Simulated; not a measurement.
Input for the program: R-B3LYP/def2-TZVPPD on CHN (SMILES C#N) with ghost functions, monomers drawn apart or pushed together. Files ending in .json are basis or fitting sets from the Basis Set Exchange.

Input:
```yaml
crystal:
  periodic: [false, false, false]
  atoms:
    - {symbol: C, position_ang: [0.60543369, -0.12055633, 4.40180926]}
    - {symbol: N, position_ang: [0.50421465, -0.17522674, 3.26239037]}
    - {symbol: H, position_ang: [0.69938832, -0.06995316, 5.46349705]}
basis:
  gaussian:
    orbitals: def2-TZVPPD.json
    ghost_atoms:
      - {symbol: S, position_ang: [0.21904765, 0.02306503, -0.80221055]}
      - {symbol: H, position_ang: [0.31103920, -0.04992053, 0.53737774]}
      - {symbol: H, position_ang: [-0.01054650, -1.29399874, -0.92292390]}
hamiltonian:
  xc: {name: B3LYP}
scf: {lower_state_search: off}
```

Output:

```
WARN dft: RAYON_NUM_THREADS=2 ignored (pool sized by the plan → 2); use --threads N
Functional definition: B3LYP
these checks for a lower state are left out or cut short: stability, starts, cluster_reference, orbital_swaps, neighbouring_geometries, increment
integrals: 0.06 GiB planned
831 factors; their error is unknown
mean field: 0.57 GiB planned
mean field evaluation 1: about -2539.4393 eV, gradient 4.4e1 eV
mean field evaluation 2: about -2531.3061 eV, gradient 7.2e1 eV
mean field evaluation 4: about -2543.2988 eV, gradient 2.2e0 eV
mean field evaluation 8: about -2543.3125 eV, gradient 2.6e-2 eV
mean field -2543.31247303 eV, -93.4650094648 hartree, gradient 7.0e-6 eV, S^2 0.000000; 0 other end points of the search recorded, 0 dependent functions left out
reference -2543.31266002 eV, -93.4650163364 hartree; 7, 7 occupied and 169, 169 virtual orbitals, 831 factors
Total energy: -2543.31266002 eV, -93.4650163364 hartree
Checks for a lower state left out: stability, starts, cluster_reference, orbital_swaps, neighbouring_geometries, increment
```

The run converged.

Cost: very roughly 1.7 core-seconds.
